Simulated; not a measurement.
Debugging a single point in a Gaussian basis of C4H5N2 (charge +1), SMILES CC#[N+]CC#N (unnamed code through its Python package).

The script, `c4h5n2_energy.py`:
```python
"""Single point of C4H5N2(+) in a Gaussian basis."""

import json

import dft as az
from ase import Atoms

atoms = Atoms(["C", "C", "N", "C", "C", "N", "H", "H", "H", "H", "H"], positions=[
    [2.3196, 0.8556, 0.1898],
    [1.0102, 0.2108, 0.094],
    [-0.3037, -0.4283, -0.0027],
    [-1.5872, -1.0526, -0.0972],
    [-2.6269, -0.0358, -0.2801],
    [-3.4714, 0.7487, -0.4258],
    [2.3394, 1.5708, 1.0171],
    [2.5543, 1.3943, -0.7327],
    [3.1049, 0.1137, 0.3611],
    [-1.7641, -1.6272, 0.8168],
    [-1.5751, -1.75, -0.9402],
])
geometry = az.Crystal.molecule_from_ase(atoms)

calculation = geometry.calculation()
calculation = calculation.basis(gaussian="6-31G*")
calculation = calculation.functional("b3lyp", dispersion="d3bj")
calculation = calculation.charge(1)
data = calculation.session().plan(threads=1).execute().report()

print(f"E = {data['free_energy_ev']:.6f} eV = {data['free_energy_ev'] / 27.211386246:.7f} Ha")
print("converged:", data["converged"], " doubts:", data["published_state_doubts"] or "none")
with open("c4h5n2.json", "w") as handle:
    json.dump({k: data[k] for k in ("free_energy_ev", "reference_energy_ev", "n_occupied", "n_virtual")}, handle, indent=1)
```

```console
$ python c4h5n2_energy.py
Traceback (most recent call last):
  File "c4h5n2_energy.py", line 27, in <module>
    data = calculation.session().plan(threads=1).execute().report()
TypeError: 'dict' object is not callable
$ echo $?
1
```

Find the fault and give the corrected script.

The fault: report is a dict, not a method. Mended:

```diff
--- before
+++ after
@@ -26,3 +26,3 @@
 calculation = calculation.charge(1)
-data = calculation.session().plan(threads=1).execute().report()
+data = calculation.session().plan(threads=1).execute().report
```

The mended script runs so:

```console
$ python c4h5n2_energy.py
E = -7197.091235 eV = -264.4882245 Ha
converged: True  doubts: none
```

It writes `c4h5n2.json`:
```json
{
 "free_energy_ev": -7197.091235242683,
 "reference_energy_ev": -7196.76745482306,
 "n_occupied": [
  21,
  21
 ],
 "n_virtual": [
  79,
  79
 ]
}
```

Reading the output:
- Total energies depend on the basis set; only differences at equal settings carry meaning.
- The geometry is a force-field or estimated start, not a minimum of this method, and the basis set is short of its limit.
- b3lyp holds the VWN-RPA fit, as in Gaussian; the form of ORCA and Turbomole is b3lyp5.
- Wall time of the script: 3.2 s on 1 thread of Arm Neoverse V1, on a shared host, peak memory 0.25 GiB.
